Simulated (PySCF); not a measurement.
# PH3: NMR shifts at several levels of theory

Aim: compute the NMR shifts of PH3 (`P`) at several levels, and see how far they spread and what each costs.

Programs: PySCF 2.14.0, with density-fitted response routines of our own. Each step states its level of theory. These are calculated values for one molecule in the gas phase, unless marked as measured. Atoms count from 0, in the outputs and in this text.

## Step 1: Starting geometry

4 atoms, charge 0, multiplicity 1; geometry from: GFN2-xTB.

Bonds of the start (Å): P0–H1 1.39, P0–H2 1.39, P0–H3 1.39.

## Step 2: Nuclear shieldings: PW91/6-31G

What the job is given:

```
{"job": {"kind": "nmr", "xc": "PW91", "basis": "6-31G", "pop": false}, "charge": 0, "multiplicity": 1}
P     -0.001477     0.003466     0.570380
H     -0.558658     1.008622    -0.205648
H      1.158342    -0.016325    -0.189555
H     -0.587973    -0.990990    -0.198030
```

Method: GIAO PW91/6-31G NMR shielding, non-relativistic, gas phase.

Launch:

```console
$ OMP_NUM_THREADS=1 python probes_run.py task.json out
```

This one command runs all jobs of the session in turn.

Standard output:

```text
coarse grid: 3488 points
cycle   1  E = -343.0770422543  dE = -7.605e-02  |g| = 1.189e-01  |ddm| = 1.586e+00
cycle   2  E = -343.0754349201  dE =  1.607e-03  |g| = 1.448e-01  |ddm| = 4.733e-01
cycle   3  E = -343.0839914177  dE = -8.556e-03  |g| = 3.604e-03  |ddm| = 2.270e-01
cycle   4  E = -343.0839977869  dE = -6.369e-06  |g| = 3.082e-04  |ddm| = 8.843e-03
final grid: 28048 points
cycle   5  E = -343.0593643266  dE = -1.178e-06  |g| = 1.644e-03  |ddm| = 1.073e-02
cycle   6  E = -343.0593638757  dE =  4.508e-07  |g| = 1.962e-03  |ddm| = 5.562e-03
cycle   7  E = -343.0593654182  dE = -1.542e-06  |g| = 9.836e-06  |ddm| = 3.052e-03
cycle   8  E = -343.0593654183  dE = -4.417e-11  |g| = 3.474e-06  |ddm| = 3.607e-05
converged SCF energy = -343.0593654183

GIAO shielding tensors (ppm)
atom      isotropic    diamagn.    paramagn.     s11        s22        s33       span
  0 P      639.723     967.033    -327.310    601.262    658.933    658.974     57.712
  1 H       31.603      30.674       0.929     26.844     28.294     39.671     12.828
  2 H       31.602      30.673       0.929     26.843     28.293     39.671     12.827
  3 H       31.600      30.671       0.929     26.842     28.292     39.668     12.826
```

It took 0.3 s on 1 thread, shared host.

The references, computed at this level on geometries of the same kind, shield at (ppm): 1H TMS 32.95, 31P PH3 639.7. Their shielding less the atom's gives the shift. The references are single molecules in the gas phase, so shifts against H2O, NH3, PH3, H3PO4 or CFCl3 are not on the usual liquid scales and can be off by tens of ppm. This molecule is itself the reference for 31P, where its shift is zero by definition. Atoms listed in one row are averaged.

| atoms | environment | σ (ppm) | δ (ppm) |
| --- | --- | --- | --- |
| H1, H2, H3 | hydrogen on a phosphorus | 31.60 | 1.34 |
| P0 | phosphorus bonded to 3 H | 639.7 | 0.0 |

## Step 3: Shielding tensors: HF/6-31G*

What the job is given:

```
{"job": {"kind": "nmr", "xc": "HF", "basis": "6-31G*", "pop": false}, "charge": 0, "multiplicity": 1}
P     -0.001477     0.003466     0.570380
H     -0.558658     1.008622    -0.205648
H      1.158342    -0.016325    -0.189555
H     -0.587973    -0.990990    -0.198030
```

Method: GIAO HF/6-31G* NMR shielding, non-relativistic, gas phase.

Standard output:

```text
final grid: 28048 points
cycle   1  E = -342.4303803386  dE = -2.061e-01  |g| = 1.538e-01  |ddm| = 1.461e+00
cycle   2  E = -342.4440015782  dE = -1.362e-02  |g| = 4.393e-02  |ddm| = 2.243e-01
cycle   3  E = -342.4451675035  dE = -1.166e-03  |g| = 1.101e-02  |ddm| = 9.609e-02
cycle   4  E = -342.4452677965  dE = -1.003e-04  |g| = 1.393e-03  |ddm| = 3.563e-02
cycle   5  E = -342.4452694035  dE = -1.607e-06  |g| = 2.041e-04  |ddm| = 5.092e-03
cycle   6  E = -342.4452694386  dE = -3.510e-08  |g| = 2.480e-05  |ddm| = 6.889e-04
cycle   7  E = -342.4452694392  dE = -5.235e-10  |g| = 5.099e-06  |ddm| = 8.446e-05
converged SCF energy = -342.4452694392

GIAO shielding tensors (ppm)
atom      isotropic    diamagn.    paramagn.     s11        s22        s33       span
  0 P      641.207     965.270    -324.063    612.350    655.616    655.653     43.303
  1 H       31.182      30.846       0.336     26.881     28.132     38.534     11.653
  2 H       31.182      30.845       0.337     26.881     28.131     38.534     11.653
  3 H       31.180      30.843       0.337     26.879     28.130     38.531     11.652
```

Wall time 0.1 s (1 thread, shared host).

This run: δ P0 0.0, H1 1.76 ppm (means over like atoms).

## Step 4: Nuclear shieldings: LDA/6-31G*

What the job is given:

```
{"job": {"kind": "nmr", "xc": "LDA", "basis": "6-31G*", "pop": false}, "charge": 0, "multiplicity": 1}
P     -0.001477     0.003466     0.570380
H     -0.558658     1.008622    -0.205648
H      1.158342    -0.016325    -0.189555
H     -0.587973    -0.990990    -0.198030
```

Level: GIAO LDA/6-31G* NMR shielding, non-relativistic, gas phase.

Standard output:

```text
coarse grid: 3488 points
cycle   1  E = -341.8186577365  dE = -1.038e-01  |g| = 1.394e-01  |ddm| = 1.558e+00
cycle   2  E = -341.8178743856  dE =  7.834e-04  |g| = 1.549e-01  |ddm| = 4.915e-01
cycle   3  E = -341.8269637806  dE = -9.089e-03  |g| = 7.374e-03  |ddm| = 2.454e-01
cycle   4  E = -341.8269835548  dE = -1.977e-05  |g| = 3.047e-03  |ddm| = 1.464e-02
cycle   5  E = -341.8269874516  dE = -3.897e-06  |g| = 1.045e-04  |ddm| = 4.155e-03
final grid: 28048 points
cycle   6  E = -341.8091281330  dE = -2.810e-07  |g| = 2.120e-04  |ddm| = 3.481e-03
cycle   7  E = -341.8091281311  dE =  1.817e-09  |g| = 2.297e-04  |ddm| = 6.565e-04
cycle   8  E = -341.8091281524  dE = -2.131e-08  |g| = 1.442e-05  |ddm| = 3.558e-04
cycle   9  E = -341.8091281525  dE = -6.486e-11  |g| = 3.528e-06  |ddm| = 3.392e-05
converged SCF energy = -341.8091281525

GIAO shielding tensors (ppm)
atom      isotropic    diamagn.    paramagn.     s11        s22        s33       span
  0 P      626.831     967.182    -340.351    580.012    650.220    650.260     70.248
  1 H       30.378      29.674       0.705     25.839     26.923     38.372     12.533
  2 H       30.378      29.672       0.706     25.839     26.923     38.372     12.533
  3 H       30.376      29.671       0.705     25.837     26.922     38.369     12.532
```

It took 0.3 s on 1 thread, shared host.

In short: δ P0 0.0, H1 1.51 ppm (means over like atoms).

## Step 5: NMR shieldings: PBE/6-31G*

What the job is given:

```
{"job": {"kind": "nmr", "xc": "PBE", "basis": "6-31G*", "pop": false}, "charge": 0, "multiplicity": 1}
P     -0.001477     0.003466     0.570380
H     -0.558658     1.008622    -0.205648
H      1.158342    -0.016325    -0.189555
H     -0.587973    -0.990990    -0.198030
```

Method: GIAO PBE/6-31G* NMR shielding, non-relativistic, gas phase.

Standard output:

```text
coarse grid: 3488 points
cycle   1  E = -342.9594345755  dE = -1.083e-01  |g| = 1.161e-01  |ddm| = 1.568e+00
cycle   2  E = -342.9599860456  dE = -5.515e-04  |g| = 1.194e-01  |ddm| = 4.087e-01
cycle   3  E = -342.9653736884  dE = -5.388e-03  |g| = 8.492e-03  |ddm| = 1.952e-01
cycle   4  E = -342.9654012300  dE = -2.754e-05  |g| = 3.098e-03  |ddm| = 1.580e-02
cycle   5  E = -342.9654052693  dE = -4.039e-06  |g| = 1.232e-04  |ddm| = 4.127e-03
final grid: 28048 points
cycle   6  E = -342.9418748145  dE = -1.427e-06  |g| = 2.361e-03  |ddm| = 1.037e-02
cycle   7  E = -342.9418743752  dE =  4.393e-07  |g| = 2.613e-03  |ddm| = 7.811e-03
cycle   8  E = -342.9418769609  dE = -2.586e-06  |g| = 9.073e-05  |ddm| = 4.031e-03
cycle   9  E = -342.9418769642  dE = -3.317e-09  |g| = 9.590e-06  |ddm| = 1.346e-04
cycle  10  E = -342.9418769642  dE = -3.843e-11  |g| = 3.543e-07  |ddm| = 1.373e-05
converged SCF energy = -342.9418769642

GIAO shielding tensors (ppm)
atom      isotropic    diamagn.    paramagn.     s11        s22        s33       span
  0 P      615.472     966.874    -351.402    573.274    636.551    636.592     63.318
  1 H       30.771      30.189       0.582     26.357     27.498     38.456     12.099
  2 H       30.770      30.188       0.582     26.357     27.498     38.456     12.099
  3 H       30.769      30.187       0.582     26.356     27.497     38.453     12.098
```

It took 0.4 s on 1 thread, shared host.

This run: δ P0 0.0, H1 1.54 ppm (means over like atoms).

## Step 6: NMR shieldings: BLYP/6-31G*

What the job is given:

```
{"job": {"kind": "nmr", "xc": "BLYP", "basis": "6-31G*", "pop": false}, "charge": 0, "multiplicity": 1}
P     -0.001477     0.003466     0.570380
H     -0.558658     1.008622    -0.205648
H      1.158342    -0.016325    -0.189555
H     -0.587973    -0.990990    -0.198030
```

With the program's defaults for keys left out, this is: GIAO BLYP/6-31G* NMR shielding, non-relativistic, gas phase.

Standard output:

```text
coarse grid: 3488 points
cycle   1  E = -343.1195951042  dE = -1.081e-01  |g| = 1.151e-01  |ddm| = 1.583e+00
cycle   2  E = -343.1204329165  dE = -8.378e-04  |g| = 1.152e-01  |ddm| = 4.066e-01
cycle   3  E = -343.1254976501  dE = -5.065e-03  |g| = 1.027e-02  |ddm| = 1.961e-01
cycle   4  E = -343.1255362338  dE = -3.858e-05  |g| = 3.581e-03  |ddm| = 1.810e-02
cycle   5  E = -343.1255416891  dE = -5.455e-06  |g| = 1.437e-04  |ddm| = 4.850e-03
final grid: 28048 points
cycle   6  E = -343.0991122845  dE = -4.329e-07  |g| = 4.846e-04  |ddm| = 4.829e-03
cycle   7  E = -343.0991122754  dE =  9.155e-09  |g| = 4.739e-04  |ddm| = 1.490e-03
cycle   8  E = -343.0991123582  dE = -8.281e-08  |g| = 3.897e-05  |ddm| = 7.930e-04
cycle   9  E = -343.0991123588  dE = -6.333e-10  |g| = 6.364e-06  |ddm| = 6.054e-05
converged SCF energy = -343.0991123588

GIAO shielding tensors (ppm)
atom      isotropic    diamagn.    paramagn.     s11        s22        s33       span
  0 P      605.474     966.424    -360.950    567.433    624.474    624.515     57.083
  1 H       30.997      30.534       0.463     26.693     27.876     38.422     11.728
  2 H       30.996      30.532       0.464     26.693     27.875     38.421     11.728
  3 H       30.995      30.531       0.463     26.691     27.874     38.418     11.727
```

Run time: 0.4 s. Hardware: 1 thread, shared host.

In short: δ P0 0.0, H1 1.46 ppm (means over like atoms).

## Step 7: Nuclear shieldings: BP86/6-31G*

What the job is given:

```
{"job": {"kind": "nmr", "xc": "BP86", "basis": "6-31G*", "pop": false}, "charge": 0, "multiplicity": 1}
P     -0.001477     0.003466     0.570380
H     -0.558658     1.008622    -0.205648
H      1.158342    -0.016325    -0.189555
H     -0.587973    -0.990990    -0.198030
```

With the program's defaults for keys left out, this is: GIAO BP86/6-31G* NMR shielding, non-relativistic, gas phase.

Standard output:

```text
coarse grid: 3488 points
cycle   1  E = -343.1672730040  dE = -1.081e-01  |g| = 1.132e-01  |ddm| = 1.572e+00
cycle   2  E = -343.1679984128  dE = -7.254e-04  |g| = 1.148e-01  |ddm| = 3.998e-01
cycle   3  E = -343.1729742231  dE = -4.976e-03  |g| = 8.458e-03  |ddm| = 1.897e-01
cycle   4  E = -343.1730010252  dE = -2.680e-05  |g| = 3.171e-03  |ddm| = 1.599e-02
cycle   5  E = -343.1730052273  dE = -4.202e-06  |g| = 1.331e-04  |ddm| = 4.130e-03
final grid: 28048 points
cycle   6  E = -343.1491703256  dE = -1.005e-06  |g| = 1.500e-03  |ddm| = 8.178e-03
cycle   7  E = -343.1491701335  dE =  1.921e-07  |g| = 1.649e-03  |ddm| = 5.033e-03
cycle   8  E = -343.1491711830  dE = -1.049e-06  |g| = 5.862e-05  |ddm| = 2.564e-03
cycle   9  E = -343.1491711844  dE = -1.412e-09  |g| = 5.470e-06  |ddm| = 8.501e-05
cycle  10  E = -343.1491711844  dE = -1.296e-11  |g| = 3.603e-07  |ddm| = 8.684e-06
converged SCF energy = -343.1491711844

GIAO shielding tensors (ppm)
atom      isotropic    diamagn.    paramagn.     s11        s22        s33       span
  0 P      612.066     966.749    -354.683    570.790    632.684    632.724     61.934
  1 H       30.822      30.243       0.579     26.437     27.594     38.434     11.997
  2 H       30.822      30.242       0.579     26.437     27.594     38.434     11.997
  3 H       30.820      30.241       0.579     26.435     27.593     38.431     11.996
```

It took 0.4 s on 1 thread, shared host.

Key values: δ P0 0.0, H1 1.53 ppm (means over like atoms).

[end of part 1 of 2]
